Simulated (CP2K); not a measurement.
# HF/3-21G run of H3NO (hydroxylamine)

What is the vertical ionisation energy of H3NO (hydroxylamine) at HF/3-21G? 

Program for the calculation: CP2K 2026.2.

3 further runs of the same task are left out: 3 set aside as unsound or not needed.

## Step 1: Starting point

The species is H3NO (5 atoms), meant as a singlet with charge 0. SMILES: `NO`. The shape is that of a PBE0-D4/def2-TZVP optimisation. This is one conformer, not always the lowest.

Bond lengths: N1–O2 1.422 Å, N1–H3 1.016 Å, N1–H4 1.016 Å, O2–H5 0.960 Å. Angles: N1–O2–H5 102.8°, O2–N1–H3 104.5°, O2–N1–H4 104.5°, H3–N1–H4 106.0°.

## Step 2: A single-point energy at HF/3-21G

Input file run.inp:

```
&GLOBAL
 PROJECT_NAME run
 RUN_TYPE ENERGY
 PRINT_LEVEL MEDIUM
&END GLOBAL

&FORCE_EVAL
 METHOD QS
 &DFT
  BASIS_SET_FILE_NAME ./3_21g.basis
  POTENTIAL_FILE_NAME POTENTIAL
  CHARGE 0
  MULTIPLICITY 1
  &QS
   METHOD GAPW
   EPS_DEFAULT 1.0E-10
  &END QS
  &MGRID
   CUTOFF 280
   REL_CUTOFF 50
   NGRIDS 4
  &END MGRID
  &POISSON
   PERIODIC NONE
   POISSON_SOLVER MULTIPOLE
  &END POISSON
  &SCF
   SCF_GUESS ATOMIC
   EPS_SCF 1.0E-06
   MAX_SCF 30
   &OT ON
    MINIMIZER DIIS
    PRECONDITIONER FULL_ALL
   &END OT
   &OUTER_SCF
    EPS_SCF 1.0E-06
    MAX_SCF 5
   &END OUTER_SCF
  &END SCF
  &XC
   &XC_FUNCTIONAL NONE
   &END XC_FUNCTIONAL
   &HF
    FRACTION 1
    &SCREENING
     EPS_SCHWARZ 1.0E-10
     SCREEN_ON_INITIAL_P F
    &END SCREENING
    &INTERACTION_POTENTIAL
     POTENTIAL_TYPE COULOMB
    &END INTERACTION_POTENTIAL
    &MEMORY
     MAX_MEMORY 1050
    &END MEMORY
   &END HF
  &END XC
  &PRINT
   &MOMENTS
    PERIODIC F
    REFERENCE COM
    MAX_MOMENT 1
   &END MOMENTS
   &MO_CUBES
    NLUMO 5
    NHOMO -1
    WRITE_CUBE F
   &END MO_CUBES
   &LOWDIN ON
   &END LOWDIN
   &HIRSHFELD OFF
   &END HIRSHFELD
  &END PRINT
 &END DFT
 &SUBSYS
  &CELL
   ABC [angstrom] 9.2 9.2 8
   PERIODIC NONE
  &END CELL
  &COORD
   N     -0.165120    -0.361290    -0.321170
   O      0.364460     0.666040     0.508060
   H     -0.162690    -1.190020     0.266770
   H     -1.141650    -0.109840    -0.446210
   H      1.105010     0.995100    -0.007440
  &END COORD
  &TOPOLOGY
   &CENTER_COORDINATES
   &END CENTER_COORDINATES
  &END TOPOLOGY
  &KIND N
   BASIS_SET 3-21G
   POTENTIAL ALL
   LEBEDEV_GRID 194
   RADIAL_GRID 100
  &END KIND
  &KIND O
   BASIS_SET 3-21G
   POTENTIAL ALL
   LEBEDEV_GRID 194
   RADIAL_GRID 100
  &END KIND
  &KIND H
   BASIS_SET 3-21G
   POTENTIAL ALL
   LEBEDEV_GRID 194
   RADIAL_GRID 100
  &END KIND
 &END SUBSYS
&END FORCE_EVAL
```

Started as:

```sh
$ OMP_NUM_THREADS=1 cp2k.psmp -i run.inp > run.out 2>&1
```

Log:

```text
CP2K| version string:                                       CP2K version 2026.2
[...]
 GLOBAL| Method name                                                        CP2K
[...]
 GLOBAL| Run type                                                         ENERGY
[...]
 DFT| Spin restricted Kohn-Sham (RKS) calculation                            RKS
 DFT| Multiplicity                                                             1
[...]
 DFT| Charge                                                                   0
[...]
 QS| Method:                                                                GAPW
[...]
 QS| Density cutoff [a.u.]:                                                140.0
[...]
 QS| Relative density cutoff [a.u.]:                                        25.0
[...]
                             - Atoms:                                          5
[...]
                             - Spherical basis functions:                     24
[...]
 Number of electrons:                                                         18
[...]
     1 OT DIIS     0.15E+00    0.3     0.34975903      -125.9132463513 -1.26E+02
[...]
     6 OT DIIS     0.15E+00    0.1     0.00000052      -130.2540579049 -1.93E-10
  *** SCF run converged in     6 steps ***
[...]
  Overlap energy of the core charge distribution:               0.00000039709751
  Self energy of the core charge distribution:               -124.94111884766130
  Core Hamiltonian energy:                                    -11.75139980582383
  Hartree energy:                                              37.76833771820622
  Exchange-correlation energy:                                  0.00000000000000
  Hartree-Fock Exchange energy:                               -15.87646731016352
[...]
                     Mulliken Population Analysis
 #  Atom  Element  Kind  Atomic population                           Net charge
       1     N        1          7.478145                             -0.478145
       2     O        2          8.555884                             -0.555884
       3     H        3          0.684452                              0.315548
       4     H        3          0.684772                              0.315228
       5     H        3          0.596746                              0.403254
 # Total charge                             18.000000                  0.000000
[...]
  Dipole moment [Debye]
    X= -0.3602512E+00 Y= -0.5731254E+00 Z= -0.3669434E+00  Total=      0.7700007
[...]
 HOMO - LUMO gap [eV] :   18.493788
 ENERGY| Total FORCE_EVAL ( QS ) energy [hartree]           -130.254057904895120
[...]
```

Run time: 5.7 s. Hardware: 1 thread of Arm Neoverse V2, shared host; peak memory 0.39 GiB.

## Step 3: The doublet cation at the same level

Input file run.inp:

```
&global
   project_name run
   run_type ENERGY
   print_level MEDIUM
&end
&force_eval
   method QS
   &dft
      basis_set_file_name ./3_21g.basis
      potential_file_name POTENTIAL
      charge 1
      multiplicity 2
      lsd T
      # Quickstep
      &qs
         method GAPW
         eps_default 1.0E-10
      &end
      &mgrid
         cutoff 280
         rel_cutoff 50
         ngrids 4
      &end
      &poisson
         periodic NONE
         poisson_solver MULTIPOLE
      &end
      # SCF settings
      &scf
         scf_guess ATOMIC
         eps_scf 1.0E-07
         max_scf 150
         added_mos 3
         &diagonalization
            algorithm STANDARD
         &end
         &mixing
            method DIRECT_P_MIXING
            alpha 0.4
         &end
      &end
      &xc
         &xc_functional NONE
         &end
         # exact exchange
         &hf
            fraction 1
            &screening
               eps_schwarz 1.0E-10
            &end
            &memory
               max_memory 1050
            &end
         &end
      &end
      # extra output
      &print
         &moments
            periodic F
            reference COM
            max_moment 1
         &end
         &mo ON
            energies T
            occupation_numbers T
            ndigits 6
            &each
               qs_scf 0
            &end
            add_last NUMERIC
         &end
         &lowdin ON
         &end
         &hirshfeld OFF
         &end
      &end
   &end
   &subsys
      &cell
         abc 9.2 9.2 8
         periodic NONE
      &end
      &coord
         N      4.453200     4.336170     3.647905
         O      4.982780     5.363500     4.477135
         H      4.455630     3.507440     4.235845
         H      3.476670     4.587620     3.522865
         H      5.723330     5.692560     3.961635
      &end
      &kind N
         basis_set 3-21G
         potential ALL
         lebedev_grid 194
         radial_grid 100
      &end
      &kind O
         basis_set 3-21G
         potential ALL
         lebedev_grid 194
         radial_grid 100
      &end
      &kind H
         basis_set 3-21G
         potential ALL
         lebedev_grid 194
         radial_grid 100
      &end
   &end
&end
```

Started as:

```sh
$ OMP_NUM_THREADS=1 cp2k.psmp -i run.inp > run.out 2>&1
```

Log:

```text
CP2K| version string:                                       CP2K version 2026.2
[...]
 GLOBAL| Method name                                                        CP2K
[...]
 GLOBAL| Run type                                                         ENERGY
[...]
 DFT| Spin unrestricted (spin-polarized) Kohn-Sham calculation               UKS
 DFT| Multiplicity                                                             2
[...]
 DFT| Charge                                                                   1
[...]
 QS| Method:                                                                GAPW
[...]
 QS| Density cutoff [a.u.]:                                                140.0
[...]
 QS| Relative density cutoff [a.u.]:                                        25.0
[...]
                             - Atoms:                                          5
[...]
                             - Spherical basis functions:                     24
[...]
 Number of electrons:                                                          9
[...]
     1 P_Mix/Diag. 0.40E+00    0.3     0.28064101      -125.5984051961 -1.26E+02
[...]
    28 DIIS/Diag.  0.11E-06    0.2     0.00000010      -129.9170588571 -1.42E-12
  *** SCF run converged in    28 steps ***
[...]
  Overlap energy of the core charge distribution:               0.00000039709751
  Self energy of the core charge distribution:               -124.94111884766130
  Core Hamiltonian energy:                                    -12.30844151235739
  Hartree energy:                                              38.31447109792189
  Exchange-correlation energy:                                  0.00000000000000
  Hartree-Fock Exchange energy:                               -15.49133071083466
[...]
  Ideal and single determinant S**2 :                    0.750000       0.760196
[...]
                     Mulliken Population Analysis
 #  Atom  Element  Kind  Atomic population (alpha,beta) Net charge  Spin moment
       1     N        1         4.069199     3.073687    -0.142885     0.995512
       2     O        2         4.218568     4.133538    -0.352105     0.085030
       3     H        3         0.232455     0.274601     0.492944    -0.042145
       4     H        3         0.232474     0.274566     0.492959    -0.042092
       5     H        3         0.247304     0.243608     0.509088     0.003696
 # Total charge and spin        9.000000     8.000000     1.000000     1.000000
[...]
  Dipole moment [Debye]
    X= -0.7689244E+00 Y= -0.1968425E+01 Z= -0.1919942E+01  Total=      2.8551912
 ENERGY| Total FORCE_EVAL ( QS ) energy [hartree]           -129.917058857120452
[...]
```

Run time: 6.3 s. Hardware: 1 thread of Arm Neoverse V2, shared host; peak memory 0.41 GiB.

## Step 4: Summary of results

At HF/3-21G:

```
                                          quantity          value
                        singlet H3NO: total energy  -130.25406 Eh
                       singlet H3NO: dipole moment         0.77 D
                         singlet H3NO: HOMO energy      -11.01 eV
                         singlet H3NO: LUMO energy        7.48 eV
                       singlet H3NO: HOMO–LUMO gap       18.49 eV
                      doublet cation: total energy  -129.91706 Eh
doublet cation: HOMO energy (highest over α and β)      -22.15 eV
 doublet cation: LUMO energy (lowest over α and β)       -7.37 eV
                              doublet cation: ⟨S²⟩          0.760
vertical ionisation energy (to the doublet cation)       9.170 eV
```

In words: Removing an electron at fixed nuclei costs 9.17 eV (885 kJ/mol). The negative HOMO energy of the first species, 11.01 eV, lies 1.84 eV above that difference.
